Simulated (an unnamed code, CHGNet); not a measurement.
How the enthalpy of formation of 2H WSe2 moves with the method

No measured value is used here.

```
level (code)     value (eV/atom)
---------------  ---------------
CHGNet-r²SCAN             -0.608
LDA (unnamed code)              -0.607
PBE (unnamed code)                 ___
PBEsol (unnamed code)              ___
r²SCAN (unnamed code)           -0.612
HSE06 (unnamed code)            -0.637
```

Some entries are withheld; supply them.


- PBE (unnamed code), value (eV/atom): -0.561
- PBEsol (unnamed code), value (eV/atom): -0.595

Density-functional levels without +SOC have no spin–orbit coupling, which shifts binding energies of heavy elements. LDA: LDA has no dispersion term either, though it tends to give short spacings of layers, chains or molecules. PBE, r²SCAN, HSE06: for a layered or molecular solid the relaxed cell lies over 5 % above the published volume, where the minimum can be shallow. PBE, r²SCAN, HSE06: an element that serves as reference (selenium) has a cell well above its measured volume. PBE, PBEsol, r²SCAN, HSE06: the cell comes from a level without a dispersion term, which matters for the spacing of layers, chains or molecules. Each level is taken at its own relaxed cell. Cutoffs and k meshes differ between the levels. The unnamed code's density-functional and Hartree–Fock values are scalar-relativistic unless marked +SOC, with PAW data made under PBE.

Machine-learned potentials (CHGNet-r²SCAN) are trained on DFT data: a solid inside that data is no test of them.
